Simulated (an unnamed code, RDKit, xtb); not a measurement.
**C4H6NP: ranking a sample of isomers**

Which of a sample of isomers of C4H6NP is the most stable in the gas at 298.15 K, and what are its properties? The sample is small against all isomers, and the most stable one of this formula need not be in it.

The funnel: GFN2-xTB relaxations, single points with a density functional, relaxations at B3LYP-D3(BJ)/def2-SVP, harmonic vibrations (at GFN2-xTB), and a last energy at a higher level. All values are calculated.

### 1 Drawing up candidates

Isomers were taken from a list of plausible structures; this is a sample, not all of them. That gives 4 candidates.

Candidates are built by distance geometry, with a force field where one applies, in up to four conformers (letters a to d).

### 2 Cheap relaxation of all starts

All 6 starts are relaxed the same way. One of them, c578a (taken from a list of plausible isomers, embedded by distance geometry and MMFF94), in full:

The input, start.xyz:

```xyz
12
c578a
C     -1.094660    -1.081354     2.208545
C     -0.729098    -0.745757     0.818708
C      0.535623    -0.727880    -1.110563
C     -0.580124    -0.052582    -1.553345
N      0.449550    -1.105561     0.273284
P     -1.959562     0.151982    -0.318552
H     -0.251108    -1.575580     2.760506
H     -1.979808    -1.732260     2.297700
H     -1.284298    -0.155006     2.806696
H      1.188454    -1.604041     0.730924
H      1.486740    -0.946396    -1.627325
H     -0.762826     0.351774    -2.556126
```

Command:

```bash
$ xtb start.xyz --gfn 2 --opt
```

The program printed, cut to the lines that bear on the results:

```text
* xtb version 6.7.1
[...]
          :  # basis functions                  36          :
[...]
          :  # electrons                        32          :
[...]
          :  Hamiltonian                  GFN2-xTB          :
[...]
          :  net charge                          0          :
          :  unpaired electrons                  0          :
[...]
   *** convergence criteria satisfied after 12 iterations ***
[...]
   *** GEOMETRY OPTIMIZATION CONVERGED AFTER 8 ITERATIONS ***
[...]
   *** convergence criteria satisfied after 3 iterations ***
[...]
         ::                     SUMMARY                     ::
         :::::::::::::::::::::::::::::::::::::::::::::::::::::
         :: total energy             -17.046028788593 Eh    ::
         :: gradient norm              0.000952656351 Eh/a0 ::
         :: HOMO-LUMO gap              3.563489466443 eV    ::
         ::.................................................::
         :: SCC energy               -17.297026732477 Eh    ::
         :: -> isotropic ES            0.005478695051 Eh    ::
         :: -> anisotropic ES          0.003553513930 Eh    ::
         :: -> anisotropic XC          0.009106438516 Eh    ::
         :: -> dispersion             -0.008808892495 Eh    ::
         :: repulsion energy           0.250997943884 Eh    ::
         :: add. restraining           0.000000000000 Eh    ::
         :: total charge              -0.000000000000 e     ::
         :::::::::::::::::::::::::::::::::::::::::::::::::::::
[...]
        16        2.0000           -0.3521876              -9.5835 (HOMO)
        17                         -0.2212318              -6.0200 (LUMO)
[...]
     #   Z          covCN         q      C6AA      α(0)
     1   6 C        3.783    -0.109    22.604     6.772
     2   6 C        2.893     0.018    27.600     8.613
     3   6 C        3.150    -0.005    27.876     8.636
     4   6 C        2.885    -0.071    29.771     8.945
     5   7 N        2.936    -0.082    22.832     7.097
     6  15 P        2.364    -0.097   178.438    24.898
     7   1 H        0.925     0.033     2.542     2.493
     8   1 H        0.925     0.052     2.292     2.368
     9   1 H        0.925     0.053     2.289     2.366
    10   1 H        0.860     0.157     1.357     1.825
    11   1 H        0.926     0.025     2.662     2.551
    12   1 H        0.926     0.027     2.627     2.535
[...]
     #   Z sym  total        # sym  WBO       # sym  WBO       # sym  WBO
 ---------------------------------------------------------------------------
     1   6 C    3.996 --     2 C    1.036     7 H    0.982     9 H    0.972
                             8 H    0.971
     2   6 C    3.943 --     6 P    1.512     5 N    1.251     1 C    1.036
                             3 C    0.104
     3   6 C    3.951 --     4 C    1.595     5 N    1.218    11 H    0.964
                             2 C    0.104
     4   6 C    3.980 --     3 C    1.595     6 P    1.311    12 H    0.969
     5   7 N    3.592 --     2 C    1.251     3 C    1.218    10 H    0.940
     6  15 P    3.041 --     2 C    1.512     4 C    1.311
     7   1 H    0.999 --     1 C    0.982
     8   1 H    0.997 --     1 C    0.971
     9   1 H    0.997 --     1 C    0.972
    10   1 H    0.975 --     5 N    0.940
[...]
molecular dipole:
                 x           y           z       tot (Debye)
 q only:        0.570      -0.418       0.495
   full:        1.148      -0.710       0.591       3.744
molecular quadrupole (traceless):
[...]
          | TOTAL ENERGY              -17.046028788593 Eh   |
          | GRADIENT NORM               0.000952656351 Eh/α |
          | HOMO-LUMO GAP               3.563489466443 eV   |
           -------------------------------------------------
[...]
```

### 3 What the search left

6 of the 6 relaxations converged. 6 distinct structures remain:

```csv
label,start,SMILES after,spin,energy (kcal/mol)
c868a,drawn,Cn1ccpc1,singlet,0.0
c726a,drawn,Cc1cpc[nH]1,singlet,0.1
c578a,drawn,Cc1[nH]ccp1,singlet,1.5
c668a,drawn,C#C[P@](N)C=C,singlet,63.6
c668c,drawn,C#C[P@](N)C=C,singlet,63.8
c668b,drawn,C#C[P@](N)C=C,singlet,64.4
```

### 4 Second filter: single points

A choice of the minima (the low ones first, few conformers of a pattern, up to a cap) and the lowest that fell apart get a single point at r2SCAN-D4/def2-SVP on the tight-binding geometry, and one at HF/STO-3G for comparison. The lowest singlets are also tried as triplets at the same geometry (label ending in t). The first, c868a:

The input, input.yaml:

```yaml
basis:
  gaussian: {orbitals: def2-SVP}
crystal:
  periodic: [false, false, false]
  atoms:
    - {symbol: C, position_ang: [-1.298981, -1.395894, 1.637852]}
    - {symbol: C, position_ang: [0.694042, -0.575722, 0.463849]}
    - {symbol: C, position_ang: [1.113604, -0.039170, -0.715920]}
    - {symbol: C, position_ang: [-1.258095, -0.494807, -0.657719]}
    - {symbol: N, position_ang: [-0.635766, -0.829277, 0.494518]}
    - {symbol: P, position_ang: [-0.213340, 0.160326, -1.851975]}
    - {symbol: H, position_ang: [-0.885905, -2.380532, 1.870120]}
    - {symbol: H, position_ang: [-2.361895, -1.501069, 1.428638]}
    - {symbol: H, position_ang: [-1.173135, -0.751162, 2.510987]}
    - {symbol: H, position_ang: [1.293434, -0.802691, 1.328484]}
    - {symbol: H, position_ang: [2.133325, 0.228819, -0.924300]}
    - {symbol: H, position_ang: [-2.318633, -0.654034, -0.744858]}
magnetization: {spin_polarized: false}
hamiltonian: {xc: r2scan, dispersion: d4}
scf: {lower_state_search: "off"}
```

Command:

```bash
$ dft run input.yaml --threads 2 --pin off --max-ram 4350MiB --events-out events.jsonl --progress --plain --runs-dir runs
```

The program printed, cut to the lines that bear on the results:

```text
Warning: RAYON_NUM_THREADS=2 ignored (pool sized by the plan → 2); use --threads N
Functional definition: r2SCAN
  name "r2SCAN"
[...]
1359 factors; their error is unknown
[...]
mean field -15012.98632971 eV, -551.7170714493 hartree, gradient 9.7e-6 eV, S^2 0.000000; 0 other end points of the search recorded, 0 dependent functions left out
reference -15012.98633946 eV, -551.7170718074 hartree; 26, 26 occupied and 92, 92 virtual orbitals, 1359 factors
Total energy: -15013.06675654 eV, -551.7200270805 hartree
Checks for a lower state left out: stability, starts, cluster_reference, orbital_swaps, neighbouring_geometries, increment
```

Wall time 1.4 s (2 threads of AMD EPYC 9R14 (Zen 4), shared host); peak memory 0.16 GiB.

Relative energies in kcal/mol, each column from its lowest structure that stays in one piece:

```csv
label,SMILES,spin,GFN2-xTB,HF/STO-3G,r2SCAN-D4/def2-SVP
c726a,Cc1cpc[nH]1,singlet,0.1,0.0,0.0
c578a,Cc1[nH]ccp1,singlet,1.5,1.4,1.1
c868a,Cn1ccpc1,singlet,0.0,4.5,7.3
c668a,C#C[P@](N)C=C,singlet,63.6,65.8,65.2
c726at,Cc1cpc[nH]1,triplet,–,–,81.0
c578at,Cc1[nH]ccp1,triplet,–,–,81.8
c868at,Cn1ccpc1,triplet,–,–,91.5
```

### 5 Refinement at B3LYP-D3(BJ)/def2-SVP

3 candidates are relaxed at B3LYP-D3(BJ)/def2-SVP (chosen among the lowest in one piece). The first, c726a:

The input, input.yaml:

```yaml
crystal:
  periodic: [false, false, false]
  atoms:
    - {symbol: C, position_ang: [-1.651238, -0.880983, 1.558779]}
    - {symbol: C, position_ang: [-0.590829, -0.943493, 0.512366]}
    - {symbol: C, position_ang: [-0.177997, -2.022134, -0.214753]}
    - {symbol: C, position_ang: [1.035804, -0.005857, -0.778201]}
    - {symbol: "N", position_ang: [0.099982, 0.179025, 0.184163]}
    - {symbol: P, position_ang: [1.112893, -1.622133, -1.342871]}
    - {symbol: H, position_ang: [-1.230630, -0.570635, 2.516001]}
    - {symbol: H, position_ang: [-2.108730, -1.857902, 1.682322]}
    - {symbol: H, position_ang: [-2.426352, -0.166561, 1.279522]}
    - {symbol: H, position_ang: [-0.594760, -3.007158, -0.108912]}
    - {symbol: H, position_ang: [1.630591, 0.829755, -1.101021]}
    - {symbol: H, position_ang: [-0.071237, 1.070055, 0.625915]}
basis:
  gaussian: {orbitals: def2-SVP}
hamiltonian: {xc: {name: B3LYP}, dispersion: d3bj}
relax: {f_tol: 0.006}
scf: {lower_state_search: "off"}
```

Command:

```bash
$ dft run input.yaml --threads 2 --pin off --max-ram 4350MiB --events-out events.jsonl --progress --plain --runs-dir runs
```

The program printed, cut to the lines that bear on the results:

```text
Warning: RAYON_NUM_THREADS=2 ignored (pool sized by the plan → 2); use --threads N
[...]
Functional definition: B3LYP
  name "B3LYP"
[...]
1335 factors; integrals over basis functions are off by at most 3.5e-4 eV
[...]
mean field -15017.80118822 eV, -551.8940142358 hartree, gradient 4.2e-6 eV, S^2 0.000000; 0 other end points of the search recorded, 0 dependent functions left out
[...]
reference -15017.80143231 eV, -551.8940232061 hartree; 26, 26 occupied and 92, 92 virtual orbitals, 1335 factors
relax step   1: F+E_penalty+E_count = -15018.35338187 eV  Δ(F+E_penalty+E_count) = +0.000e0 eV  max|allowed force component| = 6.651e-1 eV/Å  Δτ_max = 0.0000 Å  (16 SCF iters, accepted)
[...]
relax step   6: F+E_penalty+E_count = -15018.40776011 eV  Δ(F+E_penalty+E_count) = -5.404e-7 eV  max|allowed force component| = 6.494e-3 eV/Å  Δτ_max = 0.0029 Å  (13 SCF iters, accepted)
[...]
Atom 3 at     1.058088     0.003279    -0.794517 Å, force     0.000392     0.000429    -0.000276 eV/Å
Atom 4 at     0.112972     0.179079     0.174703 Å, force     0.000066    -0.000526    -0.000104 eV/Å
Atom 5 at     1.133068    -1.628860    -1.367372 Å, force    -0.000169    -0.000012     0.000038 eV/Å
Atom 6 at    -1.250145    -0.562036     2.542132 Å, force    -0.000049     0.000189    -0.000039 eV/Å
Atom 7 at    -2.119448    -1.866339     1.703154 Å, force     0.000224    -0.000002     0.000039 eV/Å
Atom 8 at    -2.458689    -0.169583     1.294801 Å, force    -0.000105    -0.000134    -0.000079 eV/Å
Atom 9 at    -0.611681    -3.026669    -0.106062 Å, force     0.000029     0.000107     0.000021 eV/Å
Atom 10 at     1.651171     0.863507    -1.105537 Å, force     0.000077    -0.000074     0.000011 eV/Å
Atom 11 at    -0.060856     1.075204     0.617539 Å, force     0.000091     0.000105     0.000038 eV/Å
Dipole moment:    -0.324126     0.518776     0.473128 e Å
Checks for a lower state left out: stability, starts, cluster_reference, orbital_swaps, neighbouring_geometries, increment
```

Wall time 15 s (2 threads of AMD EPYC 9R14 (Zen 4), shared host); peak memory 0.27 GiB.

Energy change by step (eV): 0.0000, -0.0479, -0.0542, -0.0541, -0.0544, -0.0544, -0.0544.

After the run. Bond lengths: C1–C2 1.498 Å, C2–C3 1.378 Å, C2–N5 1.376 Å, C4–N5 1.365 Å, C3–P6 1.782 Å, C4–P6 1.731 Å, C1–H7 1.104 Å, C1–H8 1.098 Å, C1–H9 1.104 Å, C3–H10 1.090 Å, C4–H11 1.090 Å, N5–H12 1.015 Å. Some angles: C1–C2–C3 129.2°, C1–C2–N5 119.9°, C3–C2–N5 110.9°, C2–C3–P6 112.9°, C2–N5–C4 115.2°, N5–C4–P6 112.7°, C3–P6–C4 88.3°, C2–C1–H7 111.9°, C2–C1–H8 110.0°, C2–C1–H9 111.9°.

### 6 Ranking at B3LYP-D3(BJ)/def2-SVP

```csv
label,spin,r2SCAN-D4/def2-SVP (kcal/mol),"B3LYP-D3(BJ)/def2-SVP, relaxed (kcal/mol)",time
c726a,singlet,0.0,0.0,15 s
c578a,singlet,1.1,0.2,40 s
c868a,singlet,7.3,6.5,55 s
```

c726a: Bond lengths: C1–C2 1.498 Å, C2–C3 1.378 Å, C2–N5 1.376 Å, C4–N5 1.365 Å, C3–P6 1.782 Å, C4–P6 1.731 Å, C1–H7 1.104 Å, C1–H8 1.098 Å, C1–H9 1.104 Å, C3–H10 1.090 Å, C4–H11 1.090 Å, N5–H12 1.015 Å. Some angles: C1–C2–C3 129.2°, C1–C2–N5 119.9°, C3–C2–N5 110.9°, C2–C3–P6 112.9°, C2–N5–C4 115.2°, N5–C4–P6 112.7°, C3–P6–C4 88.3°, C2–C1–H7 111.9°, C2–C1–H8 110.0°, C2–C1–H9 111.9°.

c578a: Bond lengths: C1–C2 1.497 Å, C3–C4 1.372 Å, C2–N5 1.366 Å, C3–N5 1.373 Å, C2–P6 1.742 Å, C4–P6 1.783 Å, C1–H7 1.105 Å, C1–H8 1.105 Å, C1–H9 1.099 Å, N5–H10 1.015 Å, C3–H11 1.090 Å, C4–H12 1.090 Å. Some angles: C1–C2–N5 119.7°, C1–C2–P6 128.6°, N5–C2–P6 111.7°, C3–C4–P6 111.8°, C4–C3–N5 112.1°, C2–N5–C3 115.3°, C2–P6–C4 89.2°, C2–C1–H7 111.8°, C2–C1–H8 111.8°, C2–C1–H9 110.3°.

c868a: Bond lengths: C2–C3 1.374 Å, C1–N5 1.454 Å, C2–N5 1.375 Å, C4–N5 1.366 Å, C3–P6 1.781 Å, C4–P6 1.734 Å, C1–H7 1.103 Å, C1–H8 1.099 Å, C1–H9 1.098 Å, C2–H10 1.091 Å, C3–H11 1.090 Å, C4–H12 1.091 Å. Some angles: C2–C3–P6 111.9°, C3–C2–N5 112.9°, C1–N5–C2 123.3°, C1–N5–C4 123.4°, C2–N5–C4 113.2°, N5–C4–P6 113.7°, C3–P6–C4 88.3°, C2–C3–H11 122.8°, P6–C3–H11 125.2°, C3–C2–H10 128.4°.

(Part 1 of 2 ends here.)
